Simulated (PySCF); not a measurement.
Gas-phase reaction: 4 C3H4 (allene) = 4 C2H2 (acetylene) + C4H8 (1-butene)

Method: PySCF energies plus ideal-gas RRHO corrections (1 bar). 'Table' is the NASA 1993 thermochemical table (part measured, part estimated). † marks an energy on the PBE0/def2-TZVP geometry and frequencies; other levels use their own. 6-31G* has spherical d functions here. All species are closed-shell singlets. B3LYP is the form with VWN-RPA correlation.

Levels: a) PBE0/def2-QZVP†; b) B3LYP/6-31G*; c) HF/6-31G*; d) HF/def2-TZVP†; e) B3LYP/def2-TZVP†.

### Question
Order the levels by the distance of their ΔH°(298 K) from the table for this reaction, closest first.

### Answer
d (+9 kJ), c (+29 kJ), e (+84 kJ), a (+105 kJ), b (+125 kJ)

The table gives 149 kJ. The order holds for this reaction alone, and for the 1993 entries, some of which have been revised since.
